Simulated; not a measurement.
# As: a sweep of the sphere radii

Aim: hold As and all else fixed and vary the sphere radii, to see how far energy and properties move.

Method: DFT, PBE, all-electron LAPW, scalar-relativistic.

1 further run of the same task is left out (set aside as unsound or not needed).

## Step 1: The starting structure

The structure is cubic, space group Im-3m (No. 229). The conventional cell has a = 3.368 Å, b = 3.368 Å, c = 3.368 Å, α = 90.00°, β = 90.00°, γ = 90.00°. As (site symmetry m-3m) is surrounded by 8 As at 2.92 Å.

Coordinates:

```xyz
1
Lattice="-1.6840 1.6840 1.6840 1.6840 -1.6840 1.6840 1.6840 1.6840 -1.6840" Properties=species:S:1:pos:R:3 pbc="T T T"
As    0.0000    0.0000    0.0000
```

The structure (bcc type) was typed from a prototype and relaxed by PAW; whether it is the ground state wasn't tested.

## Step 2: With all sphere radii typed as 0.747 Å

input.yaml

```yaml
crystal:
  lattice:
    - [-1.6839830485, 1.6839830485, 1.6839830485]
    - [1.6839830485, -1.6839830485, 1.6839830485]
    - [1.6839830485, 1.6839830485, -1.6839830485]
  atoms:
    - { symbol: As, position: [0.0, 0.0, 0.0] }
kpoints:
  mp_grid: { grid: [16, 16, 16] }
scf:
  occupations: { method: fermi_dirac, width: 0.05 }
hamiltonian:
  xc: pbe
  pseudopotentials:
    kind: all_electron
    lapw: { basis_error: 0.00025, muffin_tin_radii: { As: 0.747 } }
output:
  forces: true
  stress: true
  eigenvalues: true
```

What it wrote, shortened:

```text
LAPW: plane waves up to 17.413 Å⁻¹, error target 2.5e-4 eV per atom; small_component_spin mean_spin; As in spheres of 0.747 Å, 31 of its electrons in bands, Dirac shells []
[...]
Pseudopotentials: kind: all_electron
Pseudopotential: As, LAPW, valence charge 31, Koelling and Harmon's equation, gaussian nucleus
Functional definition: PBE
[...]
Crystal: 1 atoms, lattice volume = 19.102 Å³
Basis set: ecut = 1155.1840835025582 eV, 1721 PW (Γ), exchange–correlation at level 2
Bands: 20, of which v1, the nominal top of the filled ones, is band 16 counted from 1 (15 counted from 0)
Symmetry: 48 space group operations
Space group: Im-3m (ITA 229), of the structure as read, at distance tolerance 2.7e-5 Å
k-points: 145 of 4096
[...]
SCF iter   1: F=—  HF=-61523.488795 eV  |F-HF|=—  |Δ(HF+E_count)|=         —  Δρ=1.13e-2  dr2=2.22e-2  ethr=7.16e-5  ⟨swp⟩=2.6  Hψ=17660  notcnv=0
[...]
SCF iter   7: F=-61523.484621 eV  HF=-61523.484621 eV  |F-HF|=2.16e-9  |Δ(HF+E_count)|=   8.13e-8  Δρ=4.65e-6  dr2=2.06e-9  ethr=8.70e-10  ⟨swp⟩=3.0  Hψ=7991  notcnv=0
[...]
SCF converged after 7 iterations
Free energy (F): -61523.484621 eV
[...]
E sigma→0 (E₀):  -61523.482136 eV
Entropy (-TS):   -0.004969 eV (-4.969 meV/atom)
Fermi energy:    13.047335 eV
[...]
--- Forces (eV/Å), atoms counted from 1 ---
  atom   1  As    -0.00000000    -0.00000000    -0.00000000
[...]
--- Stress (GPa, compression-positive) ---
        0.007345       0.000000      -0.000000
        0.000000       0.007345      -0.000000
       -0.000000      -0.000000       0.007345
  P = ⅓ Tr σ = 0.0073 GPa (0.073 kbar)
--- Band table (eV; the first three rows and the last of 145) ---
  k-point 0: bands = ["-1468.5403", "-1285.3135", "-1285.3135", "-1285.3135", "-172.6393", "-116.0114", "-116.0114", "-116.0114", "-23.0585", "-23.0585", "-23.0585", "-23.0263", "-23.0263", "-1.8957", "19.0063", "19.0063", "19.0063", "26.4162", "26.4162", "26.4162"]
[...]
```

Run time: 40 s. Hardware: 1 thread, shared host.

Result: pressure 0.01 GPa; no gap.

## Step 3: With all sphere radii typed as 0.897 Å

input.yaml, as its differences from that of step 2:

```diff
@@ -15,3 +15,3 @@
     kind: all_electron
-    lapw: { basis_error: 0.00025, muffin_tin_radii: { As: 0.747 } }
+    lapw: { basis_error: 0.00025, muffin_tin_radii: { As: 0.897 } }
 output:
```

What it wrote, shortened:

```text
LAPW: plane waves up to 14.169 Å⁻¹, error target 2.5e-4 eV per atom; small_component_spin mean_spin; As in spheres of 0.897 Å, 23 of its electrons in bands, Dirac shells []
[...]
[... 1 set-up line as earlier in the session ...]
Pseudopotential: As, LAPW, valence charge 23, Koelling and Harmon's equation, gaussian nucleus
[... 1 set-up line as earlier in the session ...]
[...]
Crystal: 1 atoms, lattice volume = 19.102 Å³
Basis set: ecut = 764.8468837554213 eV, 935 PW (Γ), exchange–correlation at level 2
Bands: 16, of which v1, the nominal top of the filled ones, is band 12 counted from 1 (11 counted from 0)
[... 2 set-up lines as earlier in the session ...]
k-points: 145 of 4096
[...]
SCF iter   1: F=—  HF=-61523.488818 eV  |F-HF|=—  |Δ(HF+E_count)|=         —  Δρ=1.12e-2  dr2=2.13e-2  ethr=9.28e-5  ⟨swp⟩=3.1  Hψ=15238  notcnv=0
[...]
SCF iter   7: F=-61523.484628 eV  HF=-61523.484628 eV  |F-HF|=1.52e-9  |Δ(HF+E_count)|=   5.85e-8  Δρ=4.56e-6  dr2=2.14e-9  ethr=9.79e-10  ⟨swp⟩=2.0  Hψ=5889  notcnv=0
[...]
SCF converged after 7 iterations
Free energy (F): -61523.484628 eV
[...]
E sigma→0 (E₀):  -61523.482143 eV
Entropy (-TS):   -0.004969 eV (-4.969 meV/atom)
Fermi energy:    13.047336 eV
[...]
--- Forces (eV/Å), atoms counted from 1 ---
  atom   1  As    -0.00000000    -0.00000000    -0.00000000
[...]
--- Stress (GPa, compression-positive) ---
        0.007719       0.000000      -0.000000
        0.000000       0.007719      -0.000000
       -0.000000      -0.000000       0.007719
  P = ⅓ Tr σ = 0.0077 GPa (0.077 kbar)
--- Band table (eV; the first three rows and the last of 145) ---
  k-point 0: bands = ["-172.6393", "-116.0114", "-116.0114", "-116.0114", "-23.0585", "-23.0585", "-23.0585", "-23.0263", "-23.0263", "-1.8957", "19.0063", "19.0063", "19.0063", "26.4162", "26.4162", "26.4162"]
[...]
```

Run time: 16 s. Hardware: 1 thread, shared host.

This run gives: pressure 0.01 GPa; no gap.

## Step 4: With all sphere radii typed as 1.046 Å

input.yaml, as its differences from that of step 3:

```diff
@@ -15,3 +15,3 @@
     kind: all_electron
-    lapw: { basis_error: 0.00025, muffin_tin_radii: { As: 0.897 } }
+    lapw: { basis_error: 0.00025, muffin_tin_radii: { As: 1.046 } }
 output:
```

What it wrote, shortened:

```text
LAPW: plane waves up to 11.823 Å⁻¹, error target 2.5e-4 eV per atom; small_component_spin mean_spin; As in spheres of 1.046 Å, 23 of its electrons in bands, Dirac shells []
[...]
[... 3 set-up lines as earlier in the session ...]
[...]
Crystal: 1 atoms, lattice volume = 19.102 Å³
Basis set: ecut = 532.5390679948314 eV, 555 PW (Γ), exchange–correlation at level 2
Bands: 16, of which v1, the nominal top of the filled ones, is band 12 counted from 1 (11 counted from 0)
[... 2 set-up lines as earlier in the session ...]
k-points: 145 of 4096
[...]
SCF iter   1: F=—  HF=-61523.488823 eV  |F-HF|=—  |Δ(HF+E_count)|=         —  Δρ=1.08e-2  dr2=1.83e-2  ethr=7.82e-5  ⟨swp⟩=3.1  Hψ=15222  notcnv=0
[...]
SCF iter   7: F=-61523.484637 eV  HF=-61523.484637 eV  |F-HF|=2.47e-9  |Δ(HF+E_count)|=   5.58e-8  Δρ=6.18e-6  dr2=4.07e-9  ethr=1.22e-9  ⟨swp⟩=2.0  Hψ=6028  notcnv=0
[...]
SCF converged after 7 iterations
Free energy (F): -61523.484637 eV
[...]
E sigma→0 (E₀):  -61523.482152 eV
Entropy (-TS):   -0.004969 eV (-4.969 meV/atom)
Fermi energy:    13.047342 eV
[...]
--- Forces (eV/Å), atoms counted from 1 ---
  atom   1  As     0.00000000    -0.00000000     0.00000000
[...]
--- Stress (GPa, compression-positive) ---
        0.007788       0.000000       0.000000
        0.000000       0.007788      -0.000000
        0.000000      -0.000000       0.007788
  P = ⅓ Tr σ = 0.0078 GPa (0.078 kbar)
--- Band table (eV; the first three rows and the last of 145) ---
  k-point 0: bands = ["-172.6393", "-116.0114", "-116.0114", "-116.0114", "-23.0585", "-23.0585", "-23.0585", "-23.0264", "-23.0264", "-1.8957", "19.0063", "19.0063", "19.0063", "26.4162", "26.4162", "26.4162"]
[...]
```

It took 11 s on 1 thread, shared host.

In short: pressure 0.01 GPa; no gap.

## Step 5: With all sphere radii typed as 1.395 Å

input.yaml, as its differences from that of step 4:

```diff
@@ -15,3 +15,3 @@
     kind: all_electron
-    lapw: { basis_error: 0.00025, muffin_tin_radii: { As: 1.046 } }
+    lapw: { basis_error: 0.00025, muffin_tin_radii: { As: 1.395 } }
 output:
```

What it wrote, shortened:

```text
LAPW: plane waves up to 8.210 Å⁻¹, error target 2.5e-4 eV per atom; small_component_spin mean_spin; As in spheres of 1.395 Å, 23 of its electrons in bands, Dirac shells []
[...]
[... 3 set-up lines as earlier in the session ...]
[...]
Crystal: 1 atoms, lattice volume = 19.102 Å³
Basis set: ecut = 256.78552847220226 eV, 177 PW (Γ), exchange–correlation at level 2
Bands: 16, of which v1, the nominal top of the filled ones, is band 12 counted from 1 (11 counted from 0)
[... 2 set-up lines as earlier in the session ...]
k-points: 145 of 4096
[...]
SCF iter   1: F=—  HF=-61523.488878 eV  |F-HF|=—  |Δ(HF+E_count)|=         —  Δρ=7.60e-3  dr2=5.45e-3  ethr=2.35e-5  ⟨swp⟩=3.5  Hψ=16196  notcnv=0
[...]
SCF iter   7: F=-61523.484680 eV  HF=-61523.484680 eV  |F-HF|=5.45e-9  |Δ(HF+E_count)|=   2.65e-8  Δρ=8.33e-6  dr2=1.31e-8  ethr=1.05e-9  ⟨swp⟩=2.0  Hψ=6465  notcnv=0
[...]
SCF converged after 7 iterations
Free energy (F): -61523.484680 eV
[...]
E sigma→0 (E₀):  -61523.482195 eV
Entropy (-TS):   -0.004969 eV (-4.969 meV/atom)
Fermi energy:    13.047362 eV
[...]
--- Forces (eV/Å), atoms counted from 1 ---
  atom   1  As     0.00000000    -0.00000000     0.00000000
[...]
--- Stress (GPa, compression-positive) ---
        0.007594       0.000000       0.000000
        0.000000       0.007594      -0.000000
        0.000000      -0.000000       0.007594
  P = ⅓ Tr σ = 0.0076 GPa (0.076 kbar)
--- Band table (eV; the first three rows and the last of 145) ---
  k-point 0: bands = ["-172.6391", "-116.0112", "-116.0112", "-116.0112", "-23.0583", "-23.0583", "-23.0583", "-23.0262", "-23.0262", "-1.8957", "19.0064", "19.0064", "19.0064", "26.4162", "26.4162", "26.4162"]
[...]
```

It took 5.4 s on 1 thread, shared host.

This run gives: pressure 0.01 GPa; no gap.

## Step 6: All runs together

```
                sphere radius (Å)  energy from the first row (meV/atom)  pressure (GPa)  SCF cycles, all passes   time
all sphere radii typed as 0.747 Å                                  0.00            0.01                       7   40 s
all sphere radii typed as 0.897 Å                                 -0.01            0.01                       7   16 s
all sphere radii typed as 1.046 Å                                 -0.02            0.01                       7   11 s
all sphere radii typed as 1.395 Å                                 -0.06            0.01                       7  5.4 s
```

Energies are those extrapolated to zero smearing.

## Step 7: What came out

```
                                                                         quantity                                              value
largest change of energy from «all sphere radii typed as 0.747 Å» (zero smearing)  -0.1 meV/atom (all sphere radii typed as 1.395 Å)
```

**Reading.** Across the runs the energy spans 0.1 meV/atom. A complete basis would give the same answer for any radius, so the spread shows part of the basis error.
